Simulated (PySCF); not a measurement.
A species of formula C5H7F has this rotational fingerprint, computed with PySCF 2.14.0, PBE0-D3(BJ)/def2-SVP geometry optimisation, gas phase:

| Item | Value |
| --- | --- |
| Rotational constants | A = 5133, B = 3397, C = 2071 MHz |
| Dipole components | \|μa\| = 1.23 D, \|μb\| = 0.98 D, \|μc\| = 0.00 D |
| Inertial defect | -3.18 u·Å² |
| κ | -0.13 |

Question: Which structure is it? (One computed conformer of each.)
A. `[CH2:1]=[C:2]([CH3:3])[C:4](=[CH2:5])[F:6]` with C1–C2–C4–C5 179°
B. `C[C@@]12C[C@@H]1[C@H]2F`
C. `C#CC(C)(C)F` (HC≡CCF(CH3)2)
D. `F[C@H]1[C@@H]2[C@H]1CC2`
E. `C/C=C1\C[C@H]1F`

Answer: A. It is C=C(C)C(=C)F, an asymmetric top, point group Cs. The candidates at the same level (rigid rotor, commonest isotopes):

```json
{"SMILES": "F[C@H]1[C@H]2CC[C@@H]12", "A (MHz)": "6121", "B (MHz)": "3536", "C (MHz)": "3439", "μa (D)": "1.07", "μb (D)": "1.33", "μc (D)": "0.00", "Δ (u·Å²)": "-78.55", "point group": "Cs", "rotor": "near-prolate asymmetric top"}
{"SMILES": "C[C@@]12C[C@@H]1[C@H]2F", "A (MHz)": "5399", "B (MHz)": "3730", "C (MHz)": "2551", "μa (D)": "1.45", "μb (D)": "0.11", "μc (D)": "0.14", "Δ (u·Å²)": "-31.01", "point group": "C1", "rotor": "asymmetric top"}
{"SMILES": "C=C(C)C(=C)F", "A (MHz)": "5133", "B (MHz)": "3397", "C (MHz)": "2071", "μa (D)": "1.23", "μb (D)": "0.98", "μc (D)": "0.00", "Δ (u·Å²)": "-3.18", "point group": "Cs", "rotor": "asymmetric top"}
{"SMILES": "C#CC(C)(C)F", "A (MHz)": "4849", "B (MHz)": "2765", "C (MHz)": "2695", "μa (D)": "0.21", "μb (D)": "0.00", "μc (D)": "1.82", "Δ (u·Å²)": "-99.47", "point group": "Cs", "rotor": "near-prolate asymmetric top"}
{"SMILES": "C/C=C1\\C[C@H]1F", "A (MHz)": "9017", "B (MHz)": "1978", "C (MHz)": "1767", "μa (D)": "1.55", "μb (D)": "0.81", "μc (D)": "0.70", "Δ (u·Å²)": "-25.47", "point group": "C1", "rotor": "near-prolate asymmetric top"}
```

`C[C@@]12C[C@@H]1[C@H]2F` has C 23 % too high; `F[C@H]1[C@H]2CC[C@@H]12` has C 66 % too high; `C/C=C1\C[C@H]1F` has A 76 % too high; `C#CC(C)(C)F` has C 30 % too high. In the right answer the mirror of this Cs structure is the ab plane, so μc vanishes by symmetry (the 0.01 D computed is a residue). No structure here is proved a minimum.

Cost: 5 timed runs behind this (PBE0-D3(BJ)/def2-SVP geometry optimisation; inputs of 13 atoms) needed 17 to 45 s of wall time each (median 28 s), on one thread of various Arm Neoverse processors (where recorded). Some hosts were shared with other jobs, which can slow a run.
